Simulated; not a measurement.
A made-up structure of C₃H₃O (charge -1), singlet:

```csv
atom,x (Å),y (Å),z (Å)
C1,-0.2501,0.8765,-0.2720
C2,0.8144,-2.6955,0.7642
C3,0.4176,-1.5599,0.5279
O4,-0.0333,-0.4145,0.3703
H5,-0.6875,0.7957,-1.2839
H6,-0.9374,1.5310,0.2889
H7,0.6764,1.4667,-0.3954
```

It is relaxed with PBE-D4/def2-SVPD and then PBE0-D4/def2-TZVPD. Atoms count as bonded within 1.22 times the sum of their covalent radii (H–H: 0.88 Å). The end point is not checked to be a true minimum.

(1) Does its bonding change? (Judge from chemistry; the calculation decides.)

Answers

(1) By the calculation: No: no bond forms or breaks.

Where it ends: The first stage lowers the energy by 1.47 eV in 10 steps. It ends as C₃H₃O ([C][C][O][CH3]), total charge -1:
```csv
atom,x (Å),y (Å),z (Å)
C1,-0.2452,0.7710,-0.2015
C2,0.9656,-2.3393,0.2687
C3,0.3042,-1.3215,0.5252
O4,-0.4071,-0.2113,0.7892
H5,-0.5732,0.3962,-1.1804
H6,-0.8527,1.6361,0.0866
H7,0.8084,1.0689,-0.2877
```

Labels in which every atom is bracketed show which atoms are joined, not bond orders.

For scale, one of the runs: PBE0-D4/def2-TZVPD relaxation, 178 basis functions, launched by `dft run in.yaml --threads 2 --pin off --events-out ev --progress --plain --max-ram 4352MiB`. Hardware: 2 CPU threads of an Arm Neoverse V1, shared host. Wall time about 22 s.
